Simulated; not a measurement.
System: Fe, charge 0, quintet.

Total energies in hartree. Open shells are spin-unrestricted; no spin-orbit coupling. The -DK rows use spin-free X2C, correlate 3s3p of the metal (1s2s2p frozen) and give its partners the cc-pVXZ-DK valence sets. The determinant of Fe ([Fe], quintet) is a saddle point of the SCF energy; a lower one exists, which strains HF and MP2. Open-shell metal atoms are single determinants of the lowest configuration found, not pure terms.

| species | HF/cc-pwCVTZ-DK | CCSD(T)/cc-pwCVTZ-DK | HF/cc-pwCVQZ-DK | CCSD(T)/cc-pwCVQZ-DK | CCSDT(Q)/cc-pwCVTZ-DK |
|---|---|---|---|---|---|
| 1: Fe (quintet) | -1271.35226 | -1271.98212 | -1271.35484 | -1272.02144 | -1271.98248 |
| 2: Fe+ (sextet) | -1271.11597 | -1271.69621 | -1271.11858 | -1271.73322 | -1271.69609 |

**Question.** Work out the first ionisation energy (Fe+ (sextet) against Fe (quintet)) in eV: take Hartree-Fock from cc-pwCVQZ-DK, extrapolate the CCSD(T) correlation energy as X^-3 (X = 3, 4), and add CCSDT(Q) - CCSD(T) in cc-pwCVTZ-DK. 1 hartree = 27.211 eV.

**Answer.** 
Species 1: correlation (64·(-0.66660) - 27·(-0.62986))/37 = -0.69341; step -0.00036; E1 = -1271.35484 + (-0.69341) + (-0.00036) = -1272.04861
Species 2: correlation (64·(-0.61464) - 27·(-0.58024))/37 = -0.63974; step +0.00012; E2 = -1271.11858 + (-0.63974) + (+0.00012) = -1271.75820
-1·E1 +1·E2 = 0.29041 hartree = 7.90 eV. Measured: 7.90 eV (NIST values in pymatgen's periodic table), between the lowest fine-structure levels. The composite differs from it by -0.00 eV; spin-orbit terms and the partners' cores are not in it.
